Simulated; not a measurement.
Input file:

```yaml
crystal:
  periodic: [false, false, false]
  atoms:
    - {symbol: Ge, position_ang: [0.000000, -0.040516, 0.285357]}
    - {symbol: O, position_ang: [0.000000, 0.097280, -1.360296]}
    - {symbol: H, position_ang: [0.000000, 1.375714, 1.027442]}
basis:
  gaussian: {orbitals: cc-pVDZ}
total_charge: 1
magnetization: {spin_polarized: false}
correlation: {method: ccsdtq, electrons: outside_noble_gas}
```

```sh
$ dft run in.yaml --threads 2 --pin off --events-out ev --progress --plain --max-ram 15360MiB --backend cuda --devices 0, --max-vram 18GiB
```

(1) Roughly how long does this take on 2 threads of AMD EPYC 7R13 with a shared H100 80 GB, shared host, and how much host memory?

```
861 factors; integrals over basis functions are off by at most 1.9e-7 eV
mean field evaluation 1: about -58496.9496 eV, gradient 8.4e1 eV
mean field evaluation 2: about -58496.9924 eV, gradient 8.4e1 eV
mean field evaluation 4: about -58512.5672 eV, gradient 1.7e1 eV
mean field evaluation 8: about -58513.7885 eV, gradient 4.9e-1 eV
mean field evaluation 16: about -58513.8155 eV, gradient 1.2e-3 eV
mean field evaluation 32: about -58500.3017 eV, gradient 5.1e1 eV
mean field evaluation 64: about -58500.3017 eV, gradient 5.1e1 eV
mean field evaluation 96: about -58500.3017 eV, gradient 5.1e1 eV
mean field evaluation 128: about -58499.3960 eV, gradient 9.0e0 eV
mean field evaluation 160: about -58500.7868 eV, gradient 6.2e0 eV
...
cycle  17  -8.87648646 eV  change    7.5e-5 eV  update   8.5e-5
cycle  18  -8.87636665 eV  change    1.2e-4 eV  update   6.9e-5
cycle  19  -8.87636627 eV  change    3.8e-7 eV  update   3.9e-5
cycle  20  -8.87637431 eV  change   -8.0e-6 eV  update   1.8e-5
cycle  21  -8.87636721 eV  change    7.1e-6 eV  update   8.8e-6
cycle  22  -8.87636501 eV  change    2.2e-6 eV  update   8.0e-6
cycle  23  -8.87637034 eV  change   -5.3e-6 eV  update   4.2e-6
cycle  24  -8.87637138 eV  change   -1.0e-6 eV  update   2.7e-6
cycle  25  -8.87637163 eV  change   -2.5e-7 eV  update   1.3e-6
cycle  26  -8.87637145 eV  change    1.8e-7 eV  update   5.7e-7
Total energy: -58522.69182931 eV, -2150.6692566219 hartree
```

Results:

(1) 12 s wall and 0.82 GiB.
